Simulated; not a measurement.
Input for the program: FCI/6-31G on H2S (SMILES S), a point of a bond scan (R = 4.296 Å).

Input:
```yaml
crystal:
  periodic: [false, false, false]
  atoms:
    - {symbol: S, position_ang: [-0.00036763, 0.10310938, 0.00000000]}
    - {symbol: H, position_ang: [-3.09457790, -2.87751078, 0.00000000]}
    - {symbol: H, position_ang: [3.11501803, -2.85537097, 0.00000000]}
basis:
  gaussian:
    orbitals: 6-31G
magnetization: {spin_polarized: false}
correlation: {method: fci, electrons: outside_noble_gas}
```

Task: What total energy does the run end on?

Result: -398.4911 hartree.
